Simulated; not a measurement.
One start relaxed at several levels (unnamed code in 6-31G; correlated levels with the program's default frozen cores; the program runs unrestricted): hydrogen isocyanide, multiplicity 3.

```xyz
3

C      1.1131     0.1693    -0.0182
N     -0.0448     0.0102     0.0011
H     -1.0683    -0.1794     0.0171
```
Charge 0, spin multiplicity 3.

FCI started from a stationary point reached with frozen-core CCSD(T)/6-31G. Bonds are judged by distance (1.2 times the sum of covalent radii, 1.32 for bridging hydrogen, 1.5 where pieces are held stiffly; atoms across a flat four-ring of two O, N, S or halogen bridges, and doubly bridged s-block atoms, are not joined).

The multiplicity alone is fixed; the levels may sit in different spatial states.

| level | first stationary point | lowering from it (kcal/mol) | final structure | point group | C–N bonds (Å) | N–H bonds (Å) | lowest mode (cm⁻¹) | rough cost (core-s, shared machine) |
|---|---|---|---|---|---|---|---|---|
| HF | minimum | 0.0 | same bonds | Cs | 1.292 | 1.018 | 1258 | 4 |
| PBE | minimum | 0.0 | same bonds | Cs | 1.289 | 1.063 | 1172 | 7 |
| MP2 | minimum | 0.0 | same bonds | Cs | 1.255 | 1.039 | 1164 | 6 |
| CCSD(T) | minimum | 0.0 | same bonds | Cs | 1.301 | 1.049 | 1200 | 20 |
| FCI | minimum | 0.0 | same bonds | Cs | [?] | [?] | [?] | 5000 (from a pre-relaxed start) |

### Question
Estimate the withheld FCI entries.

### Answer

- FCI, C–N bonds (Å): 1.305
- FCI, N–H bonds (Å): 1.050
- FCI, lowest mode (cm⁻¹): 1198

HF: At this level the state lies 82.0 kcal/mol above the end found at multiplicity 1.
HF: <S²> is 2.42 against 2.00 for a pure state, so the energy is that of a mixture of spin states.
PBE: At this level the state lies 100.7 kcal/mol above the end found at multiplicity 1.
PBE: At the end point <S²> = 2.01.
MP2: At this level the state lies 117.2 kcal/mol above the end found at multiplicity 1.
MP2: <S²> of the reference determinant is 2.36 against 2.00 for a pure state, so the energy is that of a mixture of spin states.
CCSD(T): At this level the state lies 100.4 kcal/mol above the end found at multiplicity 1.
CCSD(T): <S²> of the reference determinant is 2.44 against 2.00 for a pure state, so the energy is that of a mixture of spin states.
CCSD(T): The T1 diagnostic is 0.080, a warning sign for a single-reference method.
FCI: At this level the state lies 99.6 kcal/mol above the end found at multiplicity 1.
FCI: Full CI is exact only within this basis and frozen core, and gives the lowest state of the symmetry of its starting determinant.
